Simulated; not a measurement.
Reaction: CH5N (methanamine, SMILES CN) + H+ → CH6N+ (SMILES C[NH3+])
Each species at its own B3LYP-D3(BJ)/def2-TZVP minimum.

Total energies in hartree. UHF or UKS for unpaired electrons; spin-orbit terms are left out. Cores are frozen in correlated methods. No relativity.

```tsv
species	HF/cc-pVTZ	CCSD(T)/cc-pVTZ	HF/cc-pVQZ	CCSD(T)/cc-pVQZ	CCSD(T)/cc-pVDZ	CCSDT(Q)/cc-pVDZ
1: CH5N (SMILES NC)	-95.25314	-95.69657	-95.26063	-95.72773	-95.58581	-95.58689
2: CH6N+ (SMILES [NH3+]C)	-95.61783	-96.05631	-95.62430	-96.08493	-95.95157	-95.95259
```

### Question
Work out the proton affinity (enthalpy at 298 K, B3LYP-D3(BJ) rigid-rotor harmonic-oscillator terms), positive where energy is released in kcal/mol: take Hartree-Fock from cc-pVQZ, extrapolate the CCSD(T) correlation energy as X^-3 (X = 3, 4), and add CCSDT(Q) - CCSD(T) in cc-pVDZ. The further terms named in the bracket sum to -0.01298 hartree. 1 hartree = 627.51 kcal/mol.

### Answer

Species 1: correlation (64·(-0.46710) - 27·(-0.44343))/37 = -0.48437; step -0.00108; E1 = -95.26063 + (-0.48437) + (-0.00108) = -95.74608
H+ has no electrons: E = 0
Species 2: correlation (64·(-0.46063) - 27·(-0.43848))/37 = -0.47679; step -0.00102; E2 = -95.62430 + (-0.47679) + (-0.00102) = -96.10211
+1·E1 -1·E2 -0.01298 = 0.34305 hartree = 215.3 kcal/mol. From measured enthalpies of formation at 298 K: 215.0 kcal/mol (Active Thermochemical Tables 1.112 (ions: stationary electron), as tabulated in the package chemicals). The calculations leave out spin-orbit terms. The composite differs from it by +0.3 kcal/mol; core, relativistic and spin-orbit terms are not in it.
